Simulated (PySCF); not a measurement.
# Identify the compound

Molecular formula: C₅H₁₀. Simulated spectra:

¹H NMR (400 MHz, computed): δ 6.20 (ddt, J = 17.5, 11.3, 7.8 Hz, 1H), 5.37 (dt, J = 17.5, 1.6 Hz, 1H), 5.20 (dt, J = 11.3, 1.2 Hz, 1H), 2.02 (qt, J = 7.5, 1.4 Hz, 2H), 1.36 (sext, J = 7.6 Hz, 2H), 1.07 (t, J = 7.7 Hz, 3H).

¹³C{¹H} NMR (computed): δ 148.9 (CH), 120.2 (CH2), 43.8 (CH2), 29.0 (CH2), 17.3 (CH3).

PySCF 2.14.0 with density-fitted response routines calculation with couplings computed with B3LYP/pcJ-1 (without the spin–dipole term), shielding tensors at PBE0/pcSseg-1 (GIAO) and geometry from GFN2-xTB; no relativistic terms, rapidly exchanging positions averaged, one conformer, gas phase.

Scale: ¹H, ¹³C vs TMS (reference shieldings calculated alike).

**Question.** Which candidate is it?
A. C[C@@H]1C[C@@H]1C
B. C=C(C)CC
C. C1CCCC1
D. CC=C(C)C
E. C=CCCC

**Answer.** E. 

The formula gives 1 degree of unsaturation (no ring in the answer). 5 carbon signals for 5 carbons: no two carbons are equivalent. Carbon types of the structure: 1 × CH, 3 × CH2, 1 × CH3, which accounts for all hydrogens. δC 148.9: alkene CH; an sp2 carbon of a C=C bond. δC 120.2: terminal =CH2 carbon; an sp2 carbon of a C=C bond. δC 43.8: allylic sp3 CH2; saturated and bonded to C and H only. δC 29.0: sp3 CH2; a saturated carbon with 2 carbon neighbours and no heteroatom attached. δH 2.02: hydrogen on an allylic sp3 CH2; allylic position. The protons at 5.37 and 6.20 share a coupling of 17.5 Hz (vicinal, trans across C=C). The protons at 5.20 and 6.20 share a coupling of 11.3 Hz (vicinal, cis across C=C). The protons at 6.20 and 2.02 share a coupling of 7.8 Hz (vicinal). The protons at 1.36 and 1.07 share a coupling of 7.7 Hz (vicinal).

The others: CC=C(C)C would give 4 signals for carbon-bound and other non-exchanging H, not 6; C1CCCC1 would give 1 carbon signal, not 5; C[C@@H]1C[C@@H]1C would give 3 carbon signals, not 5; C=C(C)CC would give 5 signals for carbon-bound and other non-exchanging H, not 6.

Multiplet labels drop couplings under 1 Hz and merge nearly equal ones. Unscaled 3J(H,H) at this level run about 10 % above measured values. Shifts are as computed. Against solution values, carbons near 30 ppm lie about +3 ppm off and those near 130 ppm about +5 ppm. Of 1211 compounds with measured shifts, 218 miss one by over three times the rms of a fit or turn the order of signals round; such compounds aren't used in these exercises. Couplings across =CH–CH2 type bonds come from one rotamer and its mirror image, and can be 1–2 Hz further off. Vicinal H,H couplings across rotating CH2–CH2 and CH–CH2 bonds are estimated from the computed gauche and anti values for equal rotamer populations, (2 J gauche + J anti)/3.

Wall time of the runs with 15 atoms in the input: PBE0/pcSseg-1 NMR shielding (5 runs), 9.5 to 16 s each; B3LYP/pcJ-1 indirect spin-spin coupling, 26 s. They ran on one thread (processor not recorded). This isn't a like-for-like benchmark.
